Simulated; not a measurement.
C4H5F can be A, `C=C/C=C\F`, or B, `C=C1CC1F`.

Isolated molecules relaxed with PBE0-D4/def2-TZVP; ΔE leaves out vibrations. CBS: MP2 limit from def2 TZ/QZ plus the TZ coupled-cluster correction, frozen cores. DFT in def2-TZVPP. One conformer a species, not always the lowest.

(1) Which is lower in electronic energy at CCSD(T)/CBS, and by how much? (Estimate.)

(2) Give E(B) − E(A) in kcal/mol with HF/def2-TZVPP, CCSD/def2-TZVPP, ωB97M-V, CCSD(T)/def2-TZVPP, PBE-D4, r2SCAN-D4, PBE0-D4. (Best estimate.)

Largest T1 diagnostic: 0.012.

## Answers

(1) The program gave: A, by 23.3 kcal/mol.

(2) The calculation gave: HF/def2-TZVPP 25.3, CCSD/def2-TZVPP 22.7, ωB97M-V 20.8, CCSD(T)/def2-TZVPP 23.3, PBE-D4 20.7, r2SCAN-D4 21.9, PBE0-D4 19.4. None reverses the order clearly.

From PBE to PBE0 (25 % exact exchange), in def2-TZVPP and without D4, E(B) − E(A) moves by −1.3 kcal/mol. In def2-TZVPP, CCSD(T) changes the Hartree–Fock value by −1.9 kcal/mol (the triples alone add +0.6 kcal/mol) and MP2 changes it by −3.5 kcal/mol.

Wall times of runs on species here (10 atoms): PBE0-D4/def2-TZVPP single point (2 runs), 2.8 to 3.8 s each; PBE0-D4/def2-TZVP vibrational analysis, 4.7 min. They ran on 2 threads of Intel Xeon Platinum 8259CL (where recorded). Some hosts were shared with other jobs. The program was a development build.
